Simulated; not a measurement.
Surface energy of relaxed, unreconstructed slabs of hcp Be (J/m²), each level at its own lattice constant:

| face | atoms in the slab | LDA | PBE | PBEsol | r²SCAN |
|---|---|---|---|---|---|
| (0001) | 8 | 2.09 | 1.79 | 1.96 | 1.84 |
| (10-10) | 14 | 2.19 | 1.91 | 2.08 | 1.96 |
| (10-11) | 16 | 2.18 | 1.90 | 2.08 | 1.96 |
| (11-20) | 24 | ? | 2.11 | 2.28 | 2.17 |

Problem. Estimate the withheld value from the ratio of LDA and PBE on the other faces.

Solution. Ratios: (0001) 1.168, (10-10) 1.147, (10-11) 1.147; mean 1.154. For the (11-20) face: 2.11 × 1.154 = 2.43 J/m². The run gives 2.38 J/m².

The lowest value belongs to the (0001) face at every level.

The program's density-functional and Hartree–Fock values are scalar-relativistic unless marked +SOC, with PAW data made under PBE.

The program is an electronic-structure code.
